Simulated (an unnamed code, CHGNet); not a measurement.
# 1T (CdI2-type) TaSe2: properties by level of theory

```json
[
 {"level (code)": "CHGNet 0.3.0 (CHGNet)", "equilibrium lattice constant a (Å)": "___", "lattice parameter c (Å)": "6.772"},
 {"level (code)": "PBE-D4 (unnamed code)", "equilibrium lattice constant a (Å)": "3.452", "lattice parameter c (Å)": "___"},
 {"level (code)": "HSE06 (unnamed code)", "equilibrium lattice constant a (Å)": "3.478", "lattice parameter c (Å)": "6.797"}
]
```

### Question
Fill in the missing entries.

### Answer

- CHGNet 0.3.0 (CHGNet), equilibrium lattice constant a (Å): 3.507
- PBE-D4 (unnamed code), lattice parameter c (Å): 6.234

Caveats: the cell comes from a level without a dispersion term, which matters for the spacing of layers, chains or molecules (HSE06, and CHGNet 0.3.0 through its PBE and PBE+U training data); the relaxation could not lower the start's symmetry, so the cell can be a saddle point above a distorted one (CHGNet 0.3.0, PBE-D4, HSE06). The unnamed code's density-functional and Hartree–Fock values are scalar-relativistic unless marked +SOC, with PAW data made under PBE.

Static lattice: no zero-point or thermal effects.
